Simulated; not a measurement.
# HCAl, singlet: vertical spin and charge gaps

Geometry (PBE0/def2-TZVP stationary point for this spin, not checked as a minimum):

```json
{"atom": "Al", "x (Å)": "0.0000", "y (Å)": "0.0337", "z (Å)": "0.6210"}
{"atom": "C", "x (Å)": "0.0000", "y (Å)": "-0.1249", "z (Å)": "-1.2226"}
{"atom": "H", "x (Å)": "0.0000", "y (Å)": "0.5868", "z (Å)": "-2.0559"}
```

Basis 6-31G. Correlated methods freeze the noble-gas cores. Prefix R: restricted or restricted open-shell reference. Active spaces: valence = (8e, 9o) chosen from the atoms' valence shells.

Gaps are energies of the second state less the first, at fixed atoms, for a selection of the levels run; each method lands on the state that its own search finds for that charge and spin.

HF rows: RHF is the determinant under the cluster runs. Coupled cluster chose its determinant by a search with trial CCSD, here up to 0.06 eV above the lowest Hartree–Fock solution of its kind, and MP2 stands on that determinant too.

Removing an electron, to the doublet: 7.180 eV at full CI (singlet A', doublet ion A'', in Cs).

By full CI's occupations no single determinant describes the singlet or the doublet well.

| level | gap (eV) | error (meV) |
| --- | --- | --- |
| RHF | 6.750 | -430 |
| CISDTQ | 7.081 | -99 |
| RCCSDTQ | 7.178 | -2 |
| CASSCF (valence space) | 6.857 | -323 |
| NEVPT2 (valence space) | 7.119 | -61 |
| MRCISD (valence space) | 7.177 | -3 |
| MRCISD+Q (valence space) | 7.189 | 9 |

Triplet less singlet: -0.755 eV at full CI (singlet A', triplet A'', in Cs).

Large singles or doubles amplitudes warn of static correlation in the HCAl triplet.

By full CI's occupations no single determinant describes the singlet well.

```csv
level,gap (eV),error (meV)
RMP2,-1.450,-695
RCCSD(T),-0.782,-27
BCCD(T)*,-0.822,-67
RCCSDT,-0.781,-26
CISDTQ,-0.861,-106
RCCSDT(Q),-0.709,46
RCCSDTQ,-0.757,-2
CASSCF (valence space),-0.650,105
NEVPT2 (valence space),-0.756,-1
MRCISD+Q (valence space),-0.779,-24
```

An asterisk marks runs whose energy the program itself flagged as in doubt.

Full CI is exact within this basis and frozen core; it isn't the basis-set limit.

Timing: 109 timed runs behind this (inputs of 3 atoms) took 0.45 s to 1.7 min of wall time each (median 4.1 s), on one thread of Arm Neoverse V1. Among them: PBE0/6-31G (7 runs), 0.48 to 8 s each; BCCD(T)/6-31G (5 runs), 1.1 to 1.9 s each; CCSD(T)/6-31G (10 runs), 1.2 to 4.1 s each; CCSDT(Q)/6-31G (10 runs), 1.8 to 10 s each; PBE/6-31G (5 runs), 1.4 to 6.5 s each; CCSDTQ/6-31G (10 runs), 10 to 71 s each. Launch command: `dft run in.yaml --threads 1 --pin off --events-out ev --progress --plain --max-ram 2393MiB`. This isn't a like-for-like benchmark. The hosts were shared, so the times are rough. The program was a development build.
